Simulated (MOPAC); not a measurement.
# C5H12S (butyl methyl sulfide) at PM6-DH2X

Aim: the vertical ionisation energy of C5H12S (butyl methyl sulfide) at PM6-DH2X, from 2 runs. 

The calculation is run with MOPAC 23.2.5.

8 further runs of the same task are left out: 8 set aside as unsound or not needed.

## (1) Starting point

The species is C5H12S (18 atoms), meant as a singlet with charge 0. As SMILES, `CCCCSC`. Geometry: optimised at PM6-DH2X. This is one conformer, not always the lowest.

Some bond lengths: C1–C2 1.527 Å, C2–C3 1.535 Å, C3–C4 1.521 Å, C4–S5 1.819 Å, S5–C6 1.806 Å, C1–H7 1.096 Å, C1–H8 1.096 Å, C1–H9 1.096 Å, C2–H10 1.110 Å, C2–H11 1.107 Å, C3–H12 1.111 Å, C3–H13 1.108 Å, C4–H14 1.109 Å, C4–H15 1.105 Å, C6–H16 1.098 Å, C6–H17 1.095 Å. Some angles: C1–C2–C3 111.6°, C2–C3–C4 112.9°, C3–C4–S5 112.6°, C4–S5–C6 103.7°, C1–C2–H10 109.7°, C1–C2–H11 109.8°, C3–C2–H10 109.9°, C3–C2–H11 110.0°, C2–C1–H7 111.6°, C2–C1–H8 111.8°.

## (2) The harmonic vibrations at PM6-DH2X

Contents of calc.mop:

```
PM6-DH2X THERMO(200,600,200) FORCE AUX(PRECISION=6) THREADS=1
job C5H12S
CCCCSC
C 1.061555 1 -0.485875 1 2.323139 1
C 1.164907 1 -0.214507 1 0.824314 1
C -0.033967 1 -0.795709 1 0.061341 1
C 0.069411 1 -0.597261 1 -1.443428 1
S -0.015801 1 1.154363 1 -1.925713 1
C -1.717441 1 1.621153 1 -1.539594 1
H 0.159133 1 -0.037380 1 2.753722 1
H 1.032342 1 -1.559127 1 2.541438 1
H 1.921000 1 -0.066486 1 2.858845 1
H 1.232386 1 0.878421 1 0.645070 1
H 2.107522 1 -0.640601 1 0.429249 1
H -0.115400 1 -1.882276 1 0.276580 1
H -0.973338 1 -0.353003 1 0.449044 1
H 1.041818 1 -0.962537 1 -1.832875 1
H -0.715600 1 -1.168744 1 -1.971573 1
H -1.853210 1 2.664877 1 -1.852845 1
H -1.923517 1 1.557292 1 -0.466087 1
H -2.443898 1 1.005434 1 -2.078470 1
```

Command:

```bash
mopac calc.mop
```

calc.out, shortened:

```text
MOPAC v23.2.5
PM6-DH2X CALCULATION RESULTS
[...]
           Empirical Formula: C5 H12 S  =    18 atoms
      MOLECULAR POINT GROUP   :   C1
[...]
 DIPOLE           X         Y         Z       TOTAL
 POINT-CHG.    -0.835     0.941    -0.218     1.277
 HYBRID        -0.403     0.524     0.063     0.664
 SUM           -1.238     1.465    -0.154     1.924
          GRADIENT NORM =   0.13493
[...]
          ZERO POINT ENERGY      91.873 KCAL/MOL
[...]
 FREQUENCY            28.81         S  5 -- C  6         +18.9% (999.0%)      0.1%
[...]
 FREQUENCY            60.27         C  1 -- C  2         +24.3% (999.0%)      0.0%
[...]
 FREQUENCY          2733.58         C  3 -- H 13         +25.6% ( 49.9%)     97.8%
[...]
 FREQUENCY          2747.33         C  2 -- H 11         +31.1% ( 54.9%)     96.8%
[...]
 FREQUENCY          2773.49         C  6 -- H 18         +35.0% ( 56.9%)     96.5%
[...]
 FREQUENCY          2789.92         C  1 -- H  7         +33.4% ( 55.6%)     95.8%
[...]
   TEMP. (K)   PARTITION FUNCTION   H.O.F.    ENTHALPY  HEAT CAPACITY ENTROPY
                                   KCAL/MOL   CAL/MOLE    CAL/K/MOL  CAL/K/MOL
 298.00  VIB.     0.1855D+04                  3991.0104    24.6964    28.3476
         ROT.     0.2976D+06                   888.2803     2.9808    28.0263
         INT.     0.5520D+09                  4879.2907    27.6772    56.3739
         TRA.     0.1028D+28                  1480.4672     4.9680    39.8387
         TOT.                      -22.874    6359.7579    32.6452    96.2126
 200.00  VIB.     0.1847D+03                  1977.8829    16.7989    20.2604
         ROT.     0.1636D+06                   596.1613     2.9808    26.8376
[...]
           FORCE CONSTANT IN CARTESIAN COORDINATES (Millidynes/A)
    ATOM   CHEMICAL       X               Y               Z
   NUMBER   SYMBOL  FORCE CONSTANT  FORCE CONSTANT  FORCE CONSTANT
      1       C        7.200977        6.388431        6.306879
      2       C        7.466049        7.115378        6.445907
      3       C        7.393255        7.120090        6.416456
      4       C        6.719275        6.060551        5.161417
      5       S        1.515033        2.923442        4.235893
      6       C        5.797799        5.552170        5.307609
      7       H        1.224230        1.300313        2.869421
      8       H        1.231377        1.301185        2.860469
      9       H        1.196507        3.655546        0.530707
     10       H        1.170122        1.600161        2.753195
[...]
 * JOB ENDED NORMALLY *
[...]
```

Wall time 0.36 s (1 thread of Intel Xeon 6975P-C (Granite Rapids), shared host).

## (3) The doublet cation: the energy at PM6-DH2X

Changes to calc.mop since step 2:

```diff
@@ -1,4 +1,4 @@
-PM6-DH2X THERMO(200,600,200) FORCE AUX(PRECISION=6) THREADS=1
-job C5H12S
-CCCCSC
+PM6-DH2X 1SCF CHARGE=1 DISP UHF DOUBLET AUX(PRECISION=9) THREADS=1
+C5H12S
+
 C 1.061555 1 -0.485875 1 2.323139 1
```

Command:

```bash
mopac calc.mop
```

calc.out, shortened:

```text
MOPAC v23.2.5
PM6-DH2X CALCULATION RESULTS
[...]
           Empirical Formula: C5 H12 S  =    18 atoms
      MOLECULAR POINT GROUP   :   C1
[...]
     SCF FIELD WAS ACHIEVED
[...]
                              SUM =        163.17896 KCAL/MOL = FINAL HEAT OF FORMATION
          TOTAL ENERGY            =       -942.63292 EV
          ELECTRONIC ENERGY       =      -4317.89436 EV
          CORE-CORE REPULSION     =       3375.26144 EV
          COSMO AREA              =        156.30 SQUARE ANGSTROMS
          COSMO VOLUME            =        151.66 CUBIC ANGSTROMS
          IONIZATION POTENTIAL    =         15.118713 EV
          ALPHA SOMO LUMO (EV)    =        -15.119 -5.646
          BETA  SOMO LUMO (EV)    =        -15.133 -7.651
          NO. OF ALPHA ELECTRONS  =         19
          NO. OF BETA  ELECTRONS  =         18
          MOLECULAR WEIGHT        =        104.2098         POINT GROUP:  C1
[...]
              NET ATOMIC CHARGES AND DIPOLE CONTRIBUTIONS
  ATOM NO.   TYPE          CHARGE      No. of ELECS.   s-Pop       p-Pop       d-Pop
    1          C          -0.460391        4.4604     1.08175     3.37864
    2          C          -0.228845        4.2288     1.08347     3.14537
    3          C          -0.252724        4.2527     1.08922     3.16351
    4          C          -0.424834        4.4248     1.13166     3.29318
    5          S           0.769304        5.2307     1.89893     3.15730     0.17447
    6          C          -0.629186        4.6292     1.12160     3.50759
    7          H           0.156225        0.8438     0.84377
    8          H           0.165269        0.8347     0.83473
    9          H           0.170468        0.8295     0.82953
   10          H           0.119432        0.8806     0.88057
   11          H           0.146242        0.8538     0.85376
   12          H           0.184533        0.8155     0.81547
[...]
 DIPOLE           X         Y         Z       TOTAL
 POINT-CHG.    -1.643     2.013    -4.214     4.950
 HYBRID        -0.491    -0.141    -0.024     0.511
 SUM           -2.134     1.872    -4.238     5.101
[...]
                    (S**2)  =    0.757356
[...]
 * JOB ENDED NORMALLY *
[...]
```

Wall time 0.04 s (1 thread of Intel Xeon 6975P-C (Granite Rapids), shared host).

## (4) Results

Level: PM6-DH2X.

| quantity | value |
| --- | --- |
| run 2, PM6-DH2X: heat of formation | -22.9 kcal/mol |
| run 2, PM6-DH2X: lowest harmonic wavenumber | 29 cm⁻¹ |
| run 2, PM6-DH2X: highest harmonic wavenumber | 2790 cm⁻¹ |
| run 2, PM6-DH2X: zero-point energy | 384.4 kJ/mol |
| doublet cation: total energy | -34.64112 Eh |
| doublet cation: HOMO energy (over α and β) | -15.12 eV |
| doublet cation: LUMO energy (over α and β) | -7.65 eV |
| doublet cation: dispersion energy | -4.78 kJ/mol |
| doublet cation: heat of formation | 163.2 kcal/mol |
| doublet cation: ⟨S²⟩ | 0.757 |
| vertical ionisation energy (to the doublet cation) | 8.068 eV |

**Reading.** Removing an electron at fixed nuclei costs 8.07 eV (186 kcal/mol). All 48 modes (run 2, PM6-DH2X) are real, though the softest (29 cm⁻¹) is within numerical noise.
